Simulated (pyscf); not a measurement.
# Hydrogen abstraction: `[NH2][SiH2][F]` + `[NH2]` [doublet] → `[NH][SiH2][F]` [doublet] + `[NH3]`

Gas phase, doublet surface, charge 0. Bonds broken: N1–H4. Bonds formed: H4–N8. PySCF, gas phase, ωB97X-D3(BJ)/def2-SVP geometries.

Transition state (Å):

```xyz
10

N     -1.1631    -0.7620     0.3901
Si     0.3561     0.0642     0.2637
F      0.7473     0.0345    -1.3217
H     -1.9305    -0.4814    -0.5961
H     -1.7220    -0.5452     1.2200
H      0.3411     1.5047     0.6526
H      1.4150    -0.6533     1.0200
N     -2.3354     0.3106    -1.4110
H     -1.5153     0.4888    -2.0038
H     -2.5263     1.1982    -0.9334
```

One imaginary mode, 1759i cm⁻¹; descent along it reached the two sides named, in the forms told below.

```csv
bond,change,reactant side (Å),saddle,product side
N1–H4,breaks,1.018,1.281,2.288
H4–N8,forms,2.402,1.206,1.021
```

Electronic energies relative to the separated reactants (kJ/mol):

```csv
level,barrier,reaction energy,reverse barrier
ωB97X-D3(BJ)/def2-TZVP,56.3,+20.9,35.4
PBE/def2-TZVP,9.7,+11.9,-2.2
r²SCAN/def2-TZVP,25.8,+18.0,7.8
B3LYP-D3(BJ)/def2-TZVP,36.7,+18.0,18.7
PBE0-D3(BJ)/def2-TZVP,36.6,+19.3,17.4
M06-2X/def2-TZVP,54.9,+21.5,33.4
ωB97M-D3(BJ)/def2-TZVP,56.8,+20.0,36.8
HF/def2-TZVP,154.8,+27.2,127.6
```

With ωB97M-D3(BJ)/def2-TZVP energies and thermal terms (ideal gas, 1 atm, RRHO with modes under 100 cm⁻¹ raised to 100, one conformer, R ln 2 for chiral ones without a mode under 150 cm⁻¹), in kJ/mol:

```tsv
T (K)	ΔH‡	ΔG‡	ΔH	ΔG
298	52.1	95.2	+23.2	+22.7
600	52.5	139.0	+22.5	+22.5
900	55.1	181.7	+22.0	+22.7
1200	58.5	223.4	+21.6	+23.0
```

On the reactant side the descent ends in a complex, 21.3 kJ/mol under the separated species and 77.6 kJ/mol under the saddle at ωB97X-D3(BJ)/def2-TZVP. At PBE the saddle geometry lies 2.2 kJ/mol under the separated products. This is a single point on the ωB97X-D3(BJ) saddle, and it doesn't show that PBE has no barrier out of a product complex. •HN–SiH₂–F lies 73.9 kJ/mol over its isomer H₂N–SiH•–F (electronic energy, ωB97M-D3(BJ)/def2-TZVP). One saddle was located; it need not be the lowest between these sides. The angle at the transferred H is 150°.
